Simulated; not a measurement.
The molecule BH, closed-shell singlet (the spin of the measured ground state).

The constants come from a fifth-degree fit in 1/R (seven points, main isotopes). Runs in def2 and cc sets follow the lowest solution found near the PBE0 minimum. The singlet is held restricted.

Programs: an electronic-structure code with Gaussian orbitals. Values without a source in brackets are computed.

Energies at PBE0/def2-TZVPP:

```csv
R (Å),E (hartree)
1.153767,-25.24465613
1.184783,-25.24646531
1.213317,-25.24736323
1.245572,-25.24761925
1.277828,-25.24718656
1.315047,-25.24596786
1.358468,-25.24374591
```

**Question.** With a reduced mass of 0.9233 u, find the minimum, the force constant and the constants.

**Answer.** A fifth-degree polynomial in 1/R puts the minimum at r_e = 1.2406 Å with force constant 295 N/m. Then ω_e = (1/2πc)√(k/μ) = 2330 cm⁻¹ and B_e = h/(8π²cμr_e²) = 11.86 cm⁻¹; the cubic and quartic terms give α_e = 0.40 and ω_e x_e = 44 cm⁻¹.
